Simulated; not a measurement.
Trial structure: BF, multiplicity 1.

```xyz
2

B     -0.3219    -0.2673    -0.4382
F      0.3219     0.2673     0.4382
```
Charge 0, spin multiplicity 1.

Where does a relaxation with r2SCANh/def2-TZVP, unrestricted as run take it?

After 4 energy evaluations the energy has fallen by 1.79 kcal/mol and the intended bonds are there. The end point (C∞v): minimum.

Final geometry:
Bonds (Å): B1–F2 1.264.

No other multiplicity that converged ends lower. At the end point <S²> = 0.00. Bonds are judged by distance (1.2 times the sum of covalent radii, 1.32 for bridging hydrogen, 1.5 where pieces are held stiffly; atoms across a flat four-ring of two O, N, S or halogen bridges, and doubly bridged s-block atoms, are not joined).
